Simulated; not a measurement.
A nudged elastic band was laid between two geometries of F$_{2}$H$_{2}$Si (5 atoms, charge 0, multiplicity 1).

Level of theory: RKS PBE0-D4/def2-SVP.

```
movable images  : 9
climbing image  : yes
spring          : 5.0 eV/Å²
optimiser       : quadratic models (default)
start path      : through a guess of the saddle point
force threshold : 0.05 eV/Å
iteration limit : 60
end points      : relaxed
```

Initial state:

```xyz
5
Properties=species:S:1:pos:R:3
Si 0.210 0.022 0.201
H 0.186 -0.043 1.681
F 1.746 0.002 -0.288
H -0.454 1.213 -0.375
F -0.505 -1.299 -0.382
```

Final state:

```xyz
5
Properties=species:S:1:pos:R:3
Si -0.787 0.205 0.179
H 1.486 -0.314 1.518
F 1.422 0.125 0.702
H -0.326 1.117 -0.971
F -0.612 -1.239 -0.592
```

Which bonds break or form, and what moves?

Bonds broken: Si1–H2, Si1–F3. Bonds formed: H2–F3. F2H2Si becomes FH + FHSi.

Give the energies along the band, and the barrier.

It converged. The highest image is number 6 of 0 to 10, 3.68 eV above the first end and 0.46 eV above the last; the last end lies 3.22 eV above the first. A vibrational analysis at the climbing image gives one clearly imaginary mode, 1209i cm⁻¹: a first-order saddle point. The orbitals stay closed-shell, which can raise the energy where a bond breaks towards radicals; this wasn't checked here.

```
image  path coordinate (Å)  energy (eV)  Si1–H2 (Å)  Si1–F3 (Å)  H2–F3 (Å)
    0                 0.00         0.00        1.48        1.61       2.51
    1                 0.22         0.11        1.48        1.61       2.33
    2                 0.45         0.48        1.48        1.61       2.10
    3                 0.67         1.19        1.48        1.64       1.86
    4                 0.90         2.23        1.50        1.71       1.61
    5                 1.12         3.26        1.56        1.82       1.38
    6                 1.35         3.68        1.66        1.94       1.16
    7                 1.61         3.43        1.93        2.12       0.98
    8                 1.88         3.28        2.26        2.22       0.94
    9                 2.14         3.23        2.57        2.26       0.93
   10                 2.40         3.22        2.69        2.27       0.93
```

What is the geometry of the highest image?


```xyz
5
Properties=species:S:1:pos:R:3
Si -0.306 0.032 0.316
H 0.984 -0.057 1.365
F 1.631 0.020 0.411
H -0.526 1.171 -0.647
F -0.601 -1.272 -0.609
```

What are the harmonic wavenumbers there?

1209i, 202, 493, 641, 758, 863, 922, 1923, 2162 cm⁻¹.

The band took 9 iterations and of the order of 90 core-seconds.

Run time: 87 s on 1 thread of Arm Neoverse V2 (shared host), peak memory 0.1 GiB.
